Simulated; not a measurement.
The input, for the program:

```yaml
crystal:
  periodic: [false, false, false]
  atoms:
    - {symbol: O, position_ang: [-0.170859, -0.049094, 0.000000]}
    - {symbol: H, position_ang: [-0.420169, 0.877481, 0.000000]}
    - {symbol: H, position_ang: [1.126141, -0.049094, 0.000000]}
    - {symbol: H, position_ang: [2.006141, -0.049094, 0.000000]}
basis:
  gaussian: {orbitals: 6-31G}
magnetization: {spin_polarized: false, initial_magnetization: 5}
correlation: {method: fic_mrcisd_q, electrons: all, active_space: {window: {electrons: 1, orbitals: 4}}}
```

```sh
$ dft run in.yaml --threads 1 --pin off --events-out ev --progress --plain --max-ram 2393MiB
```

(1) One thing in this input was set wrong on purpose, beside settings that are merely unusual. What is the gravest fault, and what does the program do?

Results:

(1) Far too many unpaired electrons. How the run ends: stopped by an error.
```
171 factors; integrals over basis functions are off by at most 9.0e-4 eV
mean field evaluation 1: about -2056.9850 eV, gradient 2.7e1 eV
mean field evaluation 2: about -2057.0060 eV, gradient 2.7e1 eV
mean field evaluation 4: about -2060.6449 eV, gradient 3.1e0 eV
mean field evaluation 8: about -2060.8909 eV, gradient 4.7e-1 eV
mean field evaluation 16: about -2060.9087 eV, gradient 1.5e-6 eV
a density is far from that of the atoms, so the factors are made again for it
193 factors; integrals over basis functions are off by at most 1.3e-4 eV
mean field evaluation 32: about -2060.8888 eV, gradient 4.8e-1 eV
mean field -2060.90897320 eV, -75.7370078308 hartree, gradient 3.3e-6 eV, S^2 8.750000; 2 other end points of the search recorded, 0 dependent functions left out
reference -2060.90897320 eV, -75.7370078308 hartree; 8, 3 occupied and 7, 12 virtual orbitals, 193 factors
Error: 1 electrons in 4 orbitals form no window around the highest filled level of the reference
```

Run time: the run behind this (4 atoms in its input) lasted 0.09 s of wall time on one thread of Arm Neoverse V1. The host was shared with other jobs. The program was a development build.
